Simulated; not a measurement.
Bulk modulus B0 of PbCl2 (Pnma, No. 62) at several levels of theory

No measured value is used here.

```csv
level (code),value (GPa),cell (Å³/atom)
LDA,36.7,24.22
PBE,15.0,28.22
PBEsol,27.2,25.60
r²SCAN,26.0,26.71
```

Density-functional levels without +SOC have no spin–orbit coupling. Each level is taken at its own relaxed cell. Cutoffs differ between the levels. The program's density-functional and Hartree–Fock values are scalar-relativistic unless marked +SOC, with PAW data made under PBE.

The program is an electronic-structure code.
